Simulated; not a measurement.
in.yaml

```yaml
crystal:
  periodic: [false, false, false]
  atoms:
    - {symbol: Ge, position_ang: [0.002309, -0.354179, 1.843650]}
    - {symbol: N, position_ang: [0.002231, -0.190214, 0.011090]}
    - {symbol: Ge, position_ang: [0.049440, -0.311012, -1.852937]}
    - {symbol: H, position_ang: [-0.053981, 0.855405, -0.001803]}
basis:
  gaussian: {orbitals: STO-3G, fitting: {mean_field: def2-universal-jkfit}}
hamiltonian: {pseudopotentials: {relativity: none}}
correlation: {method: sc_nevpt2, electrons: outside_noble_gas, active_space: {window: {electrons: 2, orbitals: 2}, states: [{multiplicity: 1, weights: [0.5, 1]}], root: 1}}
```

```sh
$ dft run in.yaml --threads 1 --pin off --events-out ev --progress --plain --max-ram 2393MiB
```

The program prints:

```
627 factors; integrals over basis functions are off by at most 1.6e-2 eV
mean field evaluation 1: about -113133.5092 eV, gradient 1.4e1 eV
mean field evaluation 2: about -113133.9907 eV, gradient 8.6e0 eV
mean field evaluation 4: about -113134.2571 eV, gradient 4.1e-1 eV
mean field evaluation 8: about -113134.2597 eV, gradient 7.7e-2 eV
mean field evaluation 16: about -113134.6979 eV, gradient 1.6e-4 eV
mean field evaluation 32: about -113134.6941 eV, gradient 6.9e-1 eV
mean field -113134.69787191 eV, -4157.6234613404 hartree, gradient 1.2e-6 eV, S^2 0.000000; 4 other end points of the search recorded, 0 dependent functions left out; unrestricted orbitals would lower it
reference -113134.69787191 eV, -4157.6234613404 hartree; 36, 36 occupied and 6, 6 virtual orbitals, 627 factors
state -113134.79104560 eV, -4157.6268854100 hartree
state -113134.79023507 eV, -4157.6268556236 hartree
state -113134.79104560 eV, -4157.6268854100 hartree; corrected -113138.98654541 eV, -4157.7810671845 hartree
state -113134.79023507 eV, -4157.6268556236 hartree; corrected -113139.11237006 eV, -4157.7856911548 hartree
WARN: part of the search for orbitals was left unfinished (see `second_try_failure`), so a lower minimum may have been missed
WARN: the results are in doubt because the search for orbitals is unfinished: gradient 3.5e-1 eV, tolerance 4.2e-6 eV
WARN: the results are in doubt because the orbitals' stability test didn't confirm a minimum
Total energy: -113139.11237006 eV, -4157.7856911548 hartree
In doubt: the search for orbitals is unfinished: gradient 3.5e-1 eV, tolerance 4.2e-6 eV
In doubt: the orbitals' stability test didn't confirm a minimum
```

The run gave no result to rely on (not converged).

Ran on 1 thread of Arm Neoverse V1, shared host: 4.3 s wall, 0.13 GiB peak host memory.
